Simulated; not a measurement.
C₂H₈N₂O, SMILES `COC(N)N`, relaxed with RKS PBE0-D4/def2-TZVP from a PBE-D4/def2-SVP geometry. The force threshold is 0.005 eV/Å; the program also tests the step.

Total charge 0; spin multiplicity 1.

Start:

```xyz
13

C    -0.234    1.488   -1.052
O    -0.536    0.132   -0.781
C     0.327   -0.479    0.171
N     0.092   -1.903    0.194
N     0.140    0.160    1.460
H     0.783    1.603   -1.499
H    -0.273    2.113   -0.134
H    -0.981    1.854   -1.782
H     1.393   -0.317   -0.136
H     0.265   -2.291   -0.744
H    -0.910   -2.064    0.379
H     0.759   -0.285    2.150
H    -0.826   -0.012    1.775
```

(1) How much energy does the relaxation release, and in how many steps? (Estimate.)

(2) Which bonds change most? (Estimate.)

(3) Give the relaxed structure. (Estimate.)

Answers

(1) The program gave: 0.06 eV, in 7 steps, 1 of them rejected.

(2) Computed: C3–H9 from 1.121 to 1.101 Å; C1–H6 from 1.118 to 1.099 Å; C1–H7 from 1.112 to 1.093 Å; C1–H8 from 1.107 to 1.090 Å.

(3) The program gave:
```xyz
13

C    -0.228    1.484   -1.042
O    -0.545    0.140   -0.769
C     0.318   -0.471    0.163
N     0.092   -1.886    0.171
N     0.136    0.145    1.451
H     0.791    1.575   -1.443
H    -0.305    2.107   -0.147
H    -0.934    1.832   -1.795
H     1.361   -0.299   -0.147
H     0.238   -2.266   -0.758
H    -0.874   -2.073    0.421
H     0.764   -0.277    2.123
H    -0.814   -0.011    1.771
```

Wall-clock time of a run on this molecule (13 atoms): PBE0-D4/def2-TZVP relaxation, 17 s. It ran on 4 threads of Intel Xeon Platinum 8488C. The host was shared, so the time is rough. The program was a development build.
